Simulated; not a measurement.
A geometry optimisation was started from the structure below. Water, multiplicity 1.

```xyz
3

O      0.0001     0.4190    -0.0009
H     -0.7873    -0.1993    -0.0085
H      0.7872    -0.2196     0.0094
```
Charge 0, spin multiplicity 1.

Calculation: r2SCAN/def2-TZVP, unrestricted.

After 5 energy evaluations the energy has fallen by 2.14 kcal/mol and the intended bonds are there. The end point (C2v): minimum.

Final geometry:
```xyz
3

O      0.0042     0.3927    -0.0008
H     -0.7631    -0.1882    -0.0083
H      0.7589    -0.2044     0.0090
```

No other multiplicity that converged ends lower. At the end point <S²> = 0.00. Bonds are judged by distance (1.2 times the sum of covalent radii, 1.32 for bridging hydrogen, 1.5 where pieces are held stiffly; atoms across a flat four-ring of two O, N, S or halogen bridges, and doubly bridged s-block atoms, are not joined).
